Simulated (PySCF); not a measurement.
System: CH4Br, doublet: collinear hydrogen abstraction from CH4 by Br. Scanned: breaking C-H distance and forming H-Br distance. Other coordinates (H-C-H angle to the leaving hydrogen, spectator C-H length) were minimised at B3LYP/def2-SVP.

Cartesian coordinates as functions of the variables (Å; names that start with a are angles):
```
C  0  0  0
H  0  0  r1
Br  0  0  r1+r2
H  r*sin(a)*cos(0*2*pi/3+0)  r*sin(a)*sin(0*2*pi/3+0)  0+r*cos(a)
H  r*sin(a)*cos(1*2*pi/3+0)  r*sin(a)*sin(1*2*pi/3+0)  0+r*cos(a)
H  r*sin(a)*cos(2*2*pi/3+0)  r*sin(a)*sin(2*2*pi/3+0)  0+r*cos(a)
```

Method: UHF/cc-pVDZ (PySCF).

Energy in kcal/mol above the lowest grid point; x is the breaking C-H distance (Å), y the forming H-Br distance (Å).

| y \ x | 0.98 | 1.09 | 1.18 | 1.28 | 1.38 | 1.53 | 1.69 | 1.91 | 2.18 | 2.51 |
|---|---|---|---|---|---|---|---|---|---|---|
| 4.23 | 6.4 | 0.0 | 2.8 | 10.6 | 21.1 | 38.5 | 56.9 | 72.0 | 79.8 | 83.2 |
| 3.52 | 6.4 | 0.1 | 2.9 | 10.7 | 21.2 | 38.6 | 56.8 | 71.8 | 79.6 | 83.3 |
| 2.96 | 7.1 | 0.7 | 3.5 | 11.3 | 21.6 | 38.9 | 56.4 | 70.9 | 78.7 | 82.3 |
| 2.57 | 8.6 | 2.1 | 4.8 | 12.5 | 22.6 | 39.4 | 55.4 | 68.8 | 76.5 | 80.1 |
| 2.28 | 11.6 | 4.8 | 7.3 | 14.5 | 24.2 | 39.4 | 53.0 | 64.7 | 71.9 | 75.4 |
| 2.06 | 16.2 | 8.8 | 10.7 | 17.0 | 25.4 | 38.0 | 48.6 | 58.0 | 64.1 | 67.4 |
| 1.86 | 23.8 | 15.0 | 15.5 | 20.0 | 25.9 | 34.4 | 41.2 | 47.1 | 50.9 | 53.0 |
| 1.69 | 34.8 | 23.7 | 21.9 | 23.5 | 26.3 | 30.1 | 32.9 | 34.9 | 35.9 | 36.3 |
| 1.55 | 49.6 | 35.4 | 30.7 | 28.9 | 28.3 | 27.9 | 27.3 | 26.4 | 25.5 | 25.0 |
| 1.41 | 73.7 | 54.9 | 46.4 | 40.4 | 36.2 | 31.3 | 27.5 | 23.9 | 21.5 | 20.3 |
| 1.27 | 114.7 | 89.8 | 76.4 | 65.6 | 57.3 | 47.9 | 40.9 | 34.9 | 31.1 | 29.3 |

Points that lie below all their neighbours on the grid: x = 1.09, y = 4.23 on the edge of the grid (0.0 kcal/mol); x = 2.51, y = 1.41 on the edge of the grid (20.3 kcal/mol). The lowest path on the grid from the first to the second passes x = 1.53, y = 1.55 at 27.9 kcal/mol.
